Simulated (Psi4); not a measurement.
**C4H6O2 (methyl acrylate) at MP3/6-31G(d) (spherical functions)**

What is the energy change on altering one bond length of C4H6O2 (methyl acrylate) at MP3/6-31G* (spherical functions)? 

The calculation is run with Psi4 1.11.

1 further run of the same task is left out (set aside as unsound or not needed).

## Step 1: Starting point

The species is C4H6O2 (12 atoms), meant as a singlet with charge 0. SMILES: `C=CC(=O)OC`. The shape is that of a PBE0-D4/def2-TZVP optimisation. This is one conformer, not always the lowest.

Bond lengths: C1–C2 1.325 Å, C2–C3 1.478 Å, C3–O4 1.203 Å, C3–O5 1.341 Å, O5–C6 1.423 Å, C1–H7 1.084 Å, C1–H8 1.083 Å, C2–H9 1.084 Å, C6–H10 1.091 Å, C6–H11 1.088 Å, C6–H12 1.091 Å. Some angles: C1–C2–C3 120.5°, C2–C3–O4 125.8°, C2–C3–O5 110.7°, O4–C3–O5 123.5°, C3–O5–C6 115.1°, C1–C2–H9 122.5°, C3–C2–H9 117.0°, C2–C1–H7 120.1°, C2–C1–H8 121.6°, O5–C6–H10 110.6°.

## Step 2: The energy at MP3/6-31G(d) (spherical functions)

File c4h6o2.json:

```json
{
 "schema_name": "qcschema_input",
 "schema_version": 1,
 "molecule": {
  "schema_name": "qcschema_molecule",
  "schema_version": 2,
  "symbols": ["C", "C", "C", "O", "O", "C", "H", "H", "H", "H", "H", "H"],
  "geometry": [-4.13547665, 2.21759361, 0.06273891, -1.69697406, 2.01936134, 0.59979907, -0.25001077, -0.23905035, -0.18122474, -1.08300204, -2.02503052, -1.31600527, 2.1686497, -0.04856596, 0.54934338, 3.72842964, -2.13501258, -0.11395049, -5.08808759, 0.71696209, -0.95733525, -5.22622657, 3.85768691, 0.61926325, -0.67293147, 3.47369456, 1.61495995, 3.77623971, -2.38332259, -2.16014593, 5.60284899, -1.68809235, 0.60149983, 3.02186105, -3.87091499, 0.74549696],
  "molecular_charge": 0,
  "molecular_multiplicity": 1,
  "fix_symmetry": "c1",
  "fix_com": true,
  "fix_orientation": true
 },
 "driver": "energy",
 "model": {
  "method": "mp3",
  "basis": "6-31G*"
 },
 "keywords": {
  "puream": true,
  "e_convergence": 1e-09,
  "d_convergence": 1e-08,
  "scf_type": "pk",
  "num_frozen_docc": 6,
  "mp_type": "conv"
 }
}
```

Run with:

```
$ psi4 --qcschema c4h6o2.json -n 1 --memory 1600MB
```

stdout, cut to the lines that bear on the results:

```text
[...]
  Running in c1 symmetry.
[...]
  Nuclear repulsion =  228.790797144461465
[...]
  Multiplicity = 1
[...]
  Nalpha       = 23
  Nbeta        = 23
[...]
    Number of basis functions: 96
[...]
   @RHF iter   1:  -304.54247782488437   -1.00446e+00   5.49674e-03 DIIS/ADIIS
[...]
   @RHF iter  14:  -304.67802564909937   -1.59162e-12   2.85756e-09 DIIS
[...]
    Orbital Energies [Eh]
    ---------------------
    Doubly Occupied:
       1A    -20.605093     2A    -20.544718     3A    -11.379995
       4A    -11.280575     5A    -11.253860     6A    -11.243588
       7A     -1.463074     8A     -1.357546     9A     -1.077773
      10A     -0.978918    11A     -0.850520    12A     -0.758502
      13A     -0.710335    14A     -0.673281    15A     -0.670309
      16A     -0.628776    17A     -0.581654    18A     -0.551208
      19A     -0.544971    20A     -0.524174    21A     -0.458024
      22A     -0.445974    23A     -0.391052
[...]
  @RHF Final Energy:  -304.67802564909937
   => Energetics <=
    Nuclear Repulsion Energy =            228.7907971444614645
    One-Electron Energy =                -868.9898004539270460
    Two-Electron Energy =                 335.5209776603661567
    Total Energy =                       -304.6780256490993679
[...]
 Multipole Moments:
 ------------------------------------------------------------------------------------
     Multipole            Electronic (a.u.)      Nuclear  (a.u.)        Total (a.u.)
 ------------------------------------------------------------------------------------
 L = 1.  Multiply by 2.5417464519 to convert [e a0] to [Debye]
 Dipole X            :          4.2325102           -4.0253056            0.2072046
 Dipole Y            :          5.8176571           -5.3054061            0.5122510
 Dipole Z            :          3.7822889           -3.4653798            0.3169090
 Magnitude           :                                                    0.6369978
[...]
	SCS-MP2 Total Energy (a.u.)        :  -305.50081711081680
	SOS-MP2 Total Energy (a.u.)        :  -305.48990241719173
[...]
	SOS-PI-MP2 Total Energy (a.u.)     :  -305.55235447627575
[...]
	MP2 Total Energy (a.u.)            :  -305.52264649806722
[...]
	SCS-MP3 Total Energy (a.u.)        :  -305.50706476495503
[...]
	MP3 Total Energy (a.u.)            :  -305.54763711462010
[...]
```

The result, in JSON:

```text
{
 "driver": "energy",
 "model": {
  "method": "mp3",
  "basis": "6-31G*"
 },
 "success": true,
 "return_result": -305.5476371146201,
 "properties": {
  "calcinfo_nbasis": 96,
  "calcinfo_nmo": 96,
  "calcinfo_nalpha": 23,
  "calcinfo_nbeta": 23,
  "calcinfo_natom": 12,
  "nuclear_repulsion_energy": 228.79079714446146,
  "return_energy": -305.5476371146201,
  "scf_one_electron_energy": -868.989800453927,
  "scf_two_electron_energy": 335.52097766036616,
  "scf_dipole_moment": [0.20720460577158484, 0.5122510383117289, 0.3169090464466513],
  "scf_total_energy": -304.67802564909937,
  "scf_iterations": 14,
  "mp2_same_spin_correlation_energy": -0.2201002581275706,
  "mp2_opposite_spin_correlation_energy": -0.6245205908402562,
  "mp2_singles_energy": 0.0,
  "mp2_doubles_energy": -0.8446208489678269,
  "mp2_correlation_energy": -0.8446208489678497,
  "mp2_total_energy": -305.5226464980672
 }
}
```

Wall time 8.4 s (1 thread of Intel Xeon 6975P-C (Granite Rapids), shared host); peak memory 0.71 GiB.

## Step 3: The distorted shape

File c4h6o2.xyz:

```xyz
12
C4H6O2
C     -2.122274     1.315277     0.123283
C     -0.831874     1.210377     0.407483
C     -0.066174     0.015277    -0.005817
O     -0.573100    -1.071600    -0.696400
O      1.213726     0.116077     0.380783
C      2.039126    -0.988023     0.029783
H     -2.626374     0.521177    -0.416517
H     -2.699474     2.183177     0.417783
H     -0.289974     1.979977     0.944683
H      2.064426    -1.119423    -1.053017
H      3.031026    -0.751523     0.408383
H      1.665226    -1.906623     0.484583
```

File c4h6o2_ase.py:

```python
import numpy as np
from ase.calculators.psi4 import Psi4
from ase.io import read

mol = read('c4h6o2.xyz')
calc = Psi4(atoms=mol, method='mp3', basis='6-31G*', memory='1600MB', num_threads=1, charge=0, multiplicity=1, label='c4h6o2', reference='rhf')
calc.psi4.set_options({'puream': True, 'e_convergence': 1e-09, 'd_convergence': 1e-08, 'scf_type': 'pk', 'num_frozen_docc': 6, 'mp_type': 'conv'})
mol.calc = calc

print(f'energy: {mol.get_potential_energy():.6f} eV')
```

Run with:

```
$ python c4h6o2_ase.py
```

c4h6o2.dat, cut to the lines that bear on the results:

```text
[...]
  Running in c1 symmetry.
[...]
  Nuclear repulsion =  223.570552885587631
[...]
  Multiplicity = 1
[...]
  Nalpha       = 23
  Nbeta        = 23
[...]
    Number of basis functions: 96
[...]
   @RHF iter   1:  -304.46081082153944   -1.31037e+00   6.13017e-03 DIIS/ADIIS
[...]
   @RHF iter  14:  -304.63243857255691   -4.54747e-12   4.66741e-09 DIIS
[...]
    Orbital Energies [Eh]
    ---------------------
    Doubly Occupied:
       1A    -20.628452     2A    -20.535522     3A    -11.405036
       4A    -11.285422     5A    -11.264411     6A    -11.254299
       7A     -1.456478     8A     -1.265142     9A     -1.086900
      10A     -0.988449    11A     -0.859754    12A     -0.766073
      13A     -0.705414    14A     -0.672307    15A     -0.670800
      16A     -0.609997    17A     -0.585370    18A     -0.541937
      19A     -0.530855    20A     -0.514317    21A     -0.439788
      22A     -0.431368    23A     -0.389444
[...]
  @RHF Final Energy:  -304.63243857255691
   => Energetics <=
    Nuclear Repulsion Energy =            223.5705528855876310
    One-Electron Energy =                -858.6309127141433919
    Two-Electron Energy =                 330.4279212559988537
    Total Energy =                       -304.6324385725569073
[...]
 Multipole Moments:
 ------------------------------------------------------------------------------------
     Multipole            Electronic (a.u.)      Nuclear  (a.u.)        Total (a.u.)
 ------------------------------------------------------------------------------------
 L = 1.  Multiply by 2.5417464519 to convert [e a0] to [Debye]
 Dipole X            :         -0.7862598            1.1008240            0.3145642
 Dipole Y            :          0.2717080            0.5661456            0.8378536
 Dipole Z            :         -0.0658937            0.5780293            0.5121356
 Magnitude           :                                                    1.0311315
[...]
	SCS-MP2 Total Energy (a.u.)        :  -305.47330644115272
	SOS-MP2 Total Energy (a.u.)        :  -305.46193612652593
[...]
	SOS-PI-MP2 Total Energy (a.u.)     :  -305.52574363067737
[...]
	MP2 Total Energy (a.u.)            :  -305.49604707040641
[...]
	SCS-MP3 Total Energy (a.u.)        :  -305.47776047814034
[...]
	MP3 Total Energy (a.u.)            :  -305.51386321835696
[...]
```

The script printed:

```text
energy: -8313.455668 eV
```

It took 8.4 s on 1 thread of Intel Xeon 6975P-C (Granite Rapids), shared host; peak memory 0.71 GiB.

## Step 4: What came out

Level: MP3/6-31G* (spherical functions), 6 core orbitals frozen.

| quantity | value |
| --- | --- |
| first shape: total energy | -305.54764 Eh |
| first shape: HOMO energy (Hartree–Fock orbitals) | -10.64 eV |
| first shape: LUMO energy (Hartree–Fock orbitals) | 3.02 eV |
| first shape: HOMO–LUMO gap (Hartree–Fock orbitals) | 13.66 eV |
| first shape: correlation energy (6 core orbitals frozen) | -869.6 mEh |
| distorted shape: total energy | -305.51386 Eh |
| distorted shape: HOMO energy (Hartree–Fock orbitals) | -10.60 eV |
| distorted shape: LUMO energy (Hartree–Fock orbitals) | 2.36 eV |
| distorted shape: HOMO–LUMO gap (Hartree–Fock orbitals) | 12.96 eV |
| distorted shape: correlation energy (6 core orbitals frozen) | -881.4 mEh |
| energy change with the C3–O4 bond stretched from 1.203 to 1.384 Å | 0.919 eV |

In words: With the C3–O4 bond stretched from 1.203 to 1.384 Å the energy rises by 0.92 eV (88.7 kJ/mol). The first shape isn't relaxed at this level, so the change isn't measured from a minimum.
